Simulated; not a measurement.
C4H7F, SMILES `FCC1CC1`. Charge 0, multiplicity 1. The structure was optimised at the PBE0-D4/def2-TZVP level. It is one conformer, not always the lowest.

```xyz
12

F    -1.973    1.287    0.570
C    -0.591    1.226    0.461
C    -0.179    0.161   -0.494
C    -0.127   -1.260   -0.028
C     1.144   -0.513   -0.280
H    -0.249    2.213    0.136
H    -0.189    1.023    1.460
H    -0.479    0.330   -1.522
H    -0.405   -1.459    1.000
H    -0.415   -2.033   -0.729
H     1.733   -0.209    0.579
H     1.730   -0.766   -1.154
```

(1) What is the dipole moment at B3LYP/def2-TZVPP? (Estimate.)

(2) And with PBE, r2SCAN, ωB97M-V? (Best estimate.)

(3) Give the Mulliken charges with B3LYP, PBE, r2SCAN in def2-TZVPP. (Estimate.)

Results:

(1) Computed: 1.92 D, with components (1.85, -0.39, -0.36) D in this frame, pointing from negative to positive charge.

(2) The calculation gave: PBE 1.80 D, r2SCAN 1.88 D, ωB97M-V 1.91 D.

(3) The calculation gave: 
```tsv
atom	B3LYP	PBE	r2SCAN
F1	-0.25	-0.21	-0.25
C2	0.09	0.06	0.17
C3	-0.03	-0.02	0.03
C4	-0.16	-0.14	-0.10
C5	-0.19	-0.17	-0.13
H6	0.07	0.06	0.03
H7	0.05	0.05	0.02
H8	0.08	0.07	0.04
H9	0.08	0.07	0.05
H10	0.08	0.08	0.05
H11	0.08	0.07	0.05
H12	0.08	0.08	0.05
```

B3LYP here is the variant with VWN-RPA as its local correlation; programs differ in this.

Wall times of runs on this molecule (12 atoms): PBE0-D4/def2-TZVPP single point, 2.6 s; B97M-V/def2-TZVPP single point, 8.5 s; wB97M-V/def2-TZVPP single point, 9.5 s; PBE0-D4/def2-TZVP relaxation, 20 s; PBE0-D4/def2-TZVP vibrational analysis, 2.2 min. They ran on 4 threads of Arm Neoverse V1 (where recorded). Some hosts were shared with other jobs. The program was a development build.
